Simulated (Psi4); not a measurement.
**C2H3O (vinyloxy radical) at U-revPBE-D4/6-31+G(d) (sfX2C, density fitting, Cartesian functions)**

What is the electrostatic solvation energy at fixed shape (IEF-PCM, toluene) of C2H3O (vinyloxy radical) at U-revPBE-D4/6-31+G* (sfX2C, density fitting, Cartesian functions)? 

The calculation is run with Psi4 1.11.

1 further run of the same task is left out (it didn't finish).

## 1. Starting point

C2H3O: 6 atoms, total charge 0, spin state doublet. SMILES: `C=C[O]`. The coordinates come from a PBE0-D4/def2-TZVP relaxation.

Bond lengths: C1–C2 1.420 Å, C2–O3 1.226 Å, C1–H4 1.083 Å, C1–H5 1.083 Å, C2–H6 1.106 Å. Angles: C1–C2–O3 123.0°, C1–C2–H6 116.8°, O3–C2–H6 120.2°, C2–C1–H4 119.3°, C2–C1–H5 121.1°, H4–C1–H5 119.6°.

## 2. A single-point energy at U-revPBE-D4/6-31+G(d) (sfX2C, density fitting, Cartesian functions)

input.in reads:

```
memory 1600 mb

molecule system {
  0 2
  C
  C 1 1.420301
  O 2 1.226226 1 123.03752
  H 1 1.083433 2 119.25557 3 0.00616
  H 1 1.083302 4 119.60805 2 -179.99816
  H 2 1.106213 3 120.18984 1 -179.99153
  units angstrom
  symmetry c1
}

set {
  reference uks
  scf_type df
  relativistic x2c
}

energy("revpbe-d4/6-31+G*")
```

Command:

```sh
$ psi4 -i input.in -o input.out -n 1
```

input.out:

```text
[...]
  Running in c1 symmetry.
[...]
  Nuclear repulsion =   63.818560874649535
[...]
  Multiplicity = 2
[...]
  Nalpha       = 12
  Nbeta        = 11
[...]
    Number of basis functions: 63
[...]
    WARNING: The X2C and Dirac Hamiltonians have substatially different eigenvalues!
             This is probably caused by the recontraction of the basis set.
[...]
   @DF-UKS iter   1:  -152.96688262418442   -2.74248e-01   1.10645e-02 ADIIS/DIIS
[...]
   @DF-UKS iter  11:  -153.22323962968585   -4.88569e-09   1.80005e-07 DIIS
[...]
   @S^2 Observed:                7.585355401E-01
[...]
    Orbital Energies [Eh]
    ---------------------
    Alpha Occupied:
       1A    -18.818864     2A    -10.001008     3A     -9.968831
       4A     -0.972653     5A     -0.702203     6A     -0.532528
       7A     -0.452258     8A     -0.406794     9A     -0.376257
      10A     -0.370936    11A     -0.239813    12A     -0.225188
    Alpha Virtual:
      13A     -0.037203    14A     -0.002973    15A      0.011966
      16A      0.033690    17A      0.041106    18A      0.060086
      19A      0.069882    20A      0.087840    21A      0.121313
      22A      0.154753    23A      0.172788    24A      0.195995
      25A      0.218447    26A      0.227044    27A      0.245580
[...]
  @DF-UKS Final Energy:  -153.22323962968585
   => Energetics <=
    Nuclear Repulsion Energy =             63.8185608746495348
    One-Electron Energy =                -333.5374251725199883
    Two-Electron Energy =                 136.9288216057805698
    DFT Exchange-Correlation Energy =     -20.4240078112440422
    Empirical Dispersion Energy =          -0.0091891263518916
    VV10 Nonlocal Energy =                  0.0000000000000000
    Total Energy =                       -153.2232396296858496
[...]
 Multipole Moments:
 ------------------------------------------------------------------------------------
     Multipole            Electronic (a.u.)      Nuclear  (a.u.)        Total (a.u.)
 ------------------------------------------------------------------------------------
 L = 1.  Multiply by 2.5417464519 to convert [e a0] to [Debye]
 Dipole X            :         -0.0000840            0.0000951            0.0000111
 Dipole Y            :         -1.1546073            1.9168359            0.7622285
 Dipole Z            :          1.7060134           -2.5717194           -0.8657060
 Magnitude           :                                                    1.1534466
[...]
```

Wall time 6 s (1 thread of Intel Xeon 6975P-C (Granite Rapids), shared host); peak memory 0.46 GiB.

## 3. A single-point energy at U-revPBE-D4/6-31+G(d) (sfX2C, density fitting, Cartesian functions, IEF-PCM toluene)

job.dat reads:

```
memory 1600 mb

molecule {
  0 2
  C     -0.535600     0.055800    -0.481000
  C      0.531200    -0.055700     0.450000
  O      0.984900    -1.132800     0.821000
  H     -0.977900    -0.844800    -0.889800
  H     -0.912600     1.024000    -0.787600
  H      0.952100     0.889600     0.841100
  symmetry c1
}

set globals {
  reference uks
  scf_type df
  relativistic x2c
  pcm true
}

pcm = {
  Units = Angstrom
  Medium {
    SolverType = IEFPCM
    Solvent = Toluene
  }
  Cavity {
    Type = GePol
    RadiiSet = UFF
    Scaling = False
    Area = 0.5
    Mode = Implicit
  }
}

e = energy('revpbe-d4/6-31+G*')
```

Command:

```sh
$ psi4 -n 1 job.dat job.out
```

job.out:

```text
[...]
  Running in c1 symmetry.
[...]
  Nuclear repulsion =   63.818565126518308
[...]
  Multiplicity = 2
[...]
  Nalpha       = 12
  Nbeta        = 11
[...]
    Number of basis functions: 63
[...]
    WARNING: The X2C and Dirac Hamiltonians have substatially different eigenvalues!
             This is probably caused by the recontraction of the basis set.
[...]
   @DF-UKS iter   1:  -152.97558143906218   -2.82417e-01   1.10063e-02 DIIS/ADIIS
[...]
   @DF-UKS iter  10:  -153.22695588692042   -5.63602e-09   3.30235e-07 DIIS
[...]
   @S^2 Observed:                7.577278152E-01
[...]
    Orbital Energies [Eh]
    ---------------------
    Alpha Occupied:
       1A    -18.819335     2A     -9.999675     3A     -9.963605
       4A     -0.973303     5A     -0.697713     6A     -0.528628
       7A     -0.448296     8A     -0.405583     9A     -0.376199
      10A     -0.368679    11A     -0.236337    12A     -0.226527
    Alpha Virtual:
      13A     -0.035191    14A      0.004032    15A      0.017537
      16A      0.033748    17A      0.045254    18A      0.064107
      19A      0.074192    20A      0.090529    21A      0.127126
      22A      0.156809    23A      0.174844    24A      0.195822
      25A      0.212498    26A      0.228348    27A      0.241190
[...]
  @DF-UKS Final Energy:  -153.22695588692042
   => Energetics <=
    Nuclear Repulsion Energy =             63.8185651265183083
    One-Electron Energy =                -333.5832918272727738
    Two-Electron Energy =                 136.9774197091549013
    DFT Exchange-Correlation Energy =     -20.4262566711203313
    Empirical Dispersion Energy =          -0.0091891262995267
    VV10 Nonlocal Energy =                  0.0000000000000000
    PCM Polarization Energy =              -0.0042030979009739
    Total Energy =                       -153.2269558869204218
[...]
 Multipole Moments:
 ------------------------------------------------------------------------------------
     Multipole            Electronic (a.u.)      Nuclear  (a.u.)        Total (a.u.)
 ------------------------------------------------------------------------------------
 L = 1.  Multiply by 2.5417464519 to convert [e a0] to [Debye]
 Dipole X            :          1.1324973           -1.8412631           -0.7087657
 Dipole Y            :         -1.1528537            2.1124940            0.9596403
 Dipole Z            :          0.9633802           -1.5604870           -0.5971068
 Magnitude           :                                                    1.3340896
[...]
```

It took 6.6 s on 1 thread of Intel Xeon 6975P-C (Granite Rapids), shared host; peak memory 0.46 GiB.

## 4. Outcome

Level: U-revPBE-D4/6-31+G* (sfX2C, density fitting, Cartesian functions).

| quantity | value |
| --- | --- |
| gas phase: total energy | -153.22324 Eh |
| gas phase: dipole moment | 2.93 D |
| gas phase: HOMO energy (highest over α and β) | -5.91 eV |
| gas phase: LUMO energy (lowest over α and β) | -4.74 eV |
| gas phase: dispersion energy | -24.13 kJ/mol |
| gas phase: ⟨S²⟩ | 0.759 |
| IEF-PCM, toluene: total energy | -153.22696 Eh |
| IEF-PCM, toluene: dipole moment | 3.39 D |
| IEF-PCM, toluene: HOMO energy (highest over α and β) | -5.95 eV |
| IEF-PCM, toluene: LUMO energy (lowest over α and β) | -4.66 eV |
| IEF-PCM, toluene: dispersion energy | -24.13 kJ/mol |
| IEF-PCM, toluene: solvent term in the energy | -11.0 kJ/mol |
| IEF-PCM, toluene: ⟨S²⟩ | 0.758 |
| energy change from gas to solvent at fixed shape | -0.101 eV |

The solvent model (IEF-PCM, toluene) lowers the energy by 0.10 eV (−2.3 kcal/mol) at the same shape. It holds the electrostatic part alone, without cavity or dispersion terms.
